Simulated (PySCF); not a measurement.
From one molecule to another.

First species: C4H10S.
Numbering: `[CH3:1][CH2:2][CH2:3][CH2:4][SH:5]` (hydrogens: H6, H7, H8 on C1; H9, H10 on C2; H11, H12 on C3; H13, H14 on C4; H15 on S5)

Cartesian coordinates in Å at the PBE0-D3(BJ)/def2-SVP level; atoms count from 1:
```
atom  x, y, z in Å
C1    -2.095    0.569    0.422
C2    -0.922   -0.026   -0.339
C3     0.369   -0.045    0.470
C4     1.542   -0.629   -0.298
S5     3.089   -0.739    0.653
H6    -2.301    0.002    1.344
H7    -3.015    0.566   -0.182
H8    -1.893    1.611    0.717
H9    -0.760    0.540   -1.274
H10   -1.167   -1.057   -0.653
H11    0.619    0.984    0.788
H12    0.226   -0.621    1.400
H13    1.725   -0.073   -1.231
H14    1.332   -1.671   -0.591
H15    3.254    0.590    0.833
```

Second species: methyl propanoate, C4H8O2.
SMILES: `CCC(=O)OC`

Levels: PBE0/pcSseg-1 for dipole moment, HOMO energy, LUMO energy and HOMO–LUMO gap; PBE0-D3(BJ)/def2-SVP for rotational constant A and rotational constant C. Geometries: PBE0-D3(BJ)/def2-SVP. Each species is one conformer at its optimised geometry, gas phase, non-relativistic unless stated. Electronic properties by PySCF.

Dipoles, sizes and rotational constants follow the conformer. The torsions of the flexible species, by atom-mapped SMILES:
- `[CH3:1][CH2:2][CH2:3][CH2:4][SH:5]`: C1–C2–C3–C4 180°, C2–C3–C4–S5 -177°, H–S5–C4–C3 -64°
- `[CH3:1][CH2:2][C:3](=[O:4])[O:5][CH3:6]`: C1–C2–C3–O4 -4°, C2–C3–O5–C6 179°

Task: Which has the higher rotational constant A?

Result: The first: 16.280 GHz against 9.612 GHz, a difference of 6.668 GHz.

Task: Which of the two has the higher HOMO energy, and by how much?

Result: The first: -6.75 eV against -7.96 eV, a difference of 1.21 eV.

Task: Which of the two has the higher rotational constant C, and by how much?

Result: The second: 1.825 GHz against 1.260 GHz, a difference of 0.565 GHz.

Task: Which of the two has the higher dipole moment, and by how much?

Result: The first: 1.87 D against 1.76 D, a difference of 0.11 D.

Task: Which has the higher HOMO–LUMO gap?

Result: The second: 8.42 eV against 7.40 eV, a difference of 1.02 eV.

Task: Which has the higher LUMO energy?

Result: The first: 0.65 eV against 0.46 eV, a difference of 0.19 eV.

On the first: In atomic units the dipole is 0.73 e·bohr (1 au = 2.5417 D).

On the second: The dipole matches unit charges of opposite sign 0.37 Å apart (1 e·Å = 4.8032 D).

Wall-clock times with 14 to 15 atoms in the input: PBE0/pcSseg-1 NMR shielding (2 runs), 11 to 14 s each; PBE0-D3(BJ)/def2-SVP geometry optimisation (2 runs), 16 to 41 s each. They ran on one thread (processor not recorded). The times give a sense of scale, and aren't a controlled comparison.
